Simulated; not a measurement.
**C3H3N (SMILES C=C=C=N): rPW86-PBE-D3(BJ)-ATM/pcseg-0 (sfX2C)**

Wanted: a structure relaxation of C3H3N. 

Program for the calculation: unnamed code.

## (1) The system as given

C3H3N: 7 atoms, total charge 0, spin state singlet. SMILES: `C=C=C=N`. The shape is that of a PBE0-D4/def2-TZVP optimisation. The run starts from this shape.

Bond lengths: C1–C2 1.309 Å, C2–C3 1.271 Å, C3–N4 1.232 Å, C1–H5 1.088 Å, C1–H6 1.088 Å, N4–H7 1.020 Å. Angles: C1–C2–C3 177.6°, C2–C3–N4 173.2°, C2–C1–H5 121.6°, C2–C1–H6 121.8°, C3–N4–H7 114.3°, H5–C1–H6 116.6°.

## (2) A geometry optimisation at rPW86-PBE-D3(BJ)-ATM/pcseg-0 (sfX2C)

Input file in.yaml:

```yaml
crystal:
  periodic: [false, false, false]
  atoms:
    - symbol: C
      position_ang: [-0.970200, 1.187600, 0.151400]
    - symbol: C
      position_ang: [-0.171400, 0.177200, -0.082700]
    - symbol: C
      position_ang: [0.618000, -0.803600, -0.258300]
    - symbol: "N"
      position_ang: [1.342100, -1.751000, -0.567800]
    - symbol: H
      position_ang: [-1.568900, 1.635800, -0.638700]
    - symbol: H
      position_ang: [-1.070400, 1.622200, 1.143700]
    - symbol: H
      position_ang: [1.882100, -2.136400, 0.206800]
basis:
  gaussian:
    orbitals: pcseg-0.json
hamiltonian:
  xc: {name: rPW86-PBE}
  dispersion: d3bjatm
  pseudopotentials:
    relativity: scalar
relax: {}
```

The basis set pcseg-0 is read from a file made from the Basis Set Exchange's data (not shown).

On the command line:

```bash
$ dft run in.yaml --threads 1 --pin off --max-ram 2610MiB --events-out events.jsonl --progress --plain --runs-dir runs
```

Standard output:

```text
Warning: RAYON_NUM_THREADS=1 ignored (pool sized by the plan → 1); use --threads N
The last accepted step is kept in runs//last_step.txt (removed where the run ends without a failure and the disk answers)
[... 68 lines left out ...]
Total energy: -4648.07124649 eV, -170.8134677326 hartree
[... 8 lines left out ...]
Dipole moment:    -0.028972     0.152614     0.370245 e Å
```

Wall time 23 s (1 thread of Arm Neoverse V1, shared host); peak memory 0.24 GiB.

Steps, from the record of the run:

| step | energy from the first frame kept (eV) | largest force (eV/Å) |
| --- | --- | --- |
| 1 | 0.0000 | 1.5679 |
| 2 | -0.0787 | 0.3483 |
| 3 | -0.0621 | 0.6183 |
| 4 | -0.0842 | 0.1324 |
| 5 | -0.0794 | 0.2430 |
| 6 | -0.0860 | 0.0965 |
| 7 | -0.0847 | 0.1051 |
| 8 | -0.0863 | 0.0381 |
| 9 | -0.0864 | 0.0096 |

After the run. Bond lengths: C1–C2 1.327 Å, C2–C3 1.286 Å, C3–N4 1.258 Å, C1–H5 1.100 Å, C1–H6 1.101 Å, N4–H7 1.046 Å. Angles: C1–C2–C3 178.2°, C2–C3–N4 170.9°, C2–C1–H5 122.0°, C2–C1–H6 122.5°, C3–N4–H7 118.0°, H5–C1–H6 115.5°.

## (3) What came out

At rPW86-PBE-D3(BJ)-ATM/pcseg-0 (sfX2C):

| quantity | value |
| --- | --- |
| total energy at the end | -170.81347 Eh |
| dipole moment | 1.93 D |
| dispersion energy | -10.20 kJ/mol |

What this shows: At the final geometry: Bond lengths: C1–C2 1.327 Å, C2–C3 1.286 Å, C3–N4 1.258 Å, C1–H5 1.100 Å, C1–H6 1.101 Å, N4–H7 1.046 Å. Angles: C1–C2–C3 178.2°, C2–C3–N4 170.9°, C2–C1–H5 122.0°, C2–C1–H6 122.5°, C3–N4–H7 118.0°, H5–C1–H6 115.5°. The optimisation took 8 steps and changed the energy by -0.086 eV. Mulliken charges run from -0.51 on N4 to +0.31 on H7; they depend strongly on the basis.
